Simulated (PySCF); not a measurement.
Identify the unknown among the candidates.

All candidates are C3H3F3.

| technique | computed result |
| --- | --- |
| Dipole | 2.67 D [CAM-B3LYP/def2-SVPD] |
| Triplet | lowest triplet excitation (Tamm–Dancoff): 4.47 eV [TDA CAM-B3LYP/def2-SVPD] |
| Polarisability | 39.7 au [CAM-B3LYP/def2-SVPD] |
| UV, first state | lowest singlet excitation: 7.82 eV (159 nm, f = 0.401) [TDDFT CAM-B3LYP/def2-SVPD] |
| Rotational structure | rotational constants A, B, C: 5.479, 2.940, 2.867 GHz [GFN2-xTB] |

Electronic properties: PySCF, gas phase, density fitting. Levels stand in brackets. Geometry: GFN2-xTB; no solvent, vibrations or thermal averaging.

**Question.** Which candidate is it?
A. `FCC=C(F)F`
B. `F/C=C(\F)CF`
C. `C=CC(F)(F)F`
D. `F/C=C\C(F)F`
E. `C=C(F)C(F)F`

**Answer.** C. It is `C=CC(F)(F)F`. Numbering: `[CH2:1]=[CH:2][C:3]([F:4])([F:5])[F:6]`. Its formula, C3H3F3, gives 1 degree of unsaturation: 0 rings and 1 π bond in the structure found. The optimised geometry has point group Cs and is an asymmetric top.

The others, at the same levels:
- `F/C=C(\F)CF` fails: its computed lowest singlet excitation is 6.50 eV (191 nm, f = 0.010) (against 7.82 eV), rotational constant A is 5.708 GHz (against 5.479 GHz) and smallest rotational constant is 1.731 GHz (against 2.867 GHz).
- `C=C(F)C(F)F` fails: its computed lowest singlet excitation is 7.24 eV (171 nm, f = 0.307) (against 7.82 eV), lowest triplet excitation (Tamm–Dancoff) is 4.18 eV (against 4.47 eV) and smallest rotational constant is 2.469 GHz (against 2.867 GHz).
- `FCC=C(F)F` fails: its computed lowest singlet excitation is 7.28 eV (170 nm, f = 0.025) (against 7.82 eV), rotational constant A is 8.727 GHz (against 5.479 GHz) and smallest rotational constant is 1.571 GHz (against 2.867 GHz).
- `F/C=C\C(F)F` fails: its computed lowest singlet excitation is 7.57 eV (164 nm, f = 0.378) (against 7.82 eV), rotational constant A is 6.908 GHz (against 5.479 GHz) and smallest rotational constant is 1.920 GHz (against 2.867 GHz).

Each candidate is one conformer, not necessarily the lowest. Dipoles, sizes and rotational constants follow the conformer. The torsions of the flexible species, by atom-mapped SMILES:
- `[CH2:1]=[CH:2][C:3]([F:4])([F:5])[F:6]`: C1–C2–C3–F4 0°
- `[F:1]/[CH:2]=[C:3](\[F:4])[CH2:5][F:6]`: C2–C3–C5–F6 0°
- `[CH2:1]=[C:2]([F:3])[CH:4]([F:5])[F:6]`: C1–C2–C4–F5 53°
- `[F:1][CH2:2][CH:3]=[C:4]([F:5])[F:6]`: F1–C2–C3–C4 134°
- `[F:1]/[CH:2]=[CH:3]\[CH:4]([F:5])[F:6]`: C2–C3–C4–F5 -122°

Cost: 5 timed runs behind this (TDDFT CAM-B3LYP/def2-SVPD; inputs of 9 atoms) took 17 to 35 s of wall time each (median 31 s), on one thread of Arm Neoverse N1 (where recorded). Some hosts were shared with other jobs, which can slow a run.
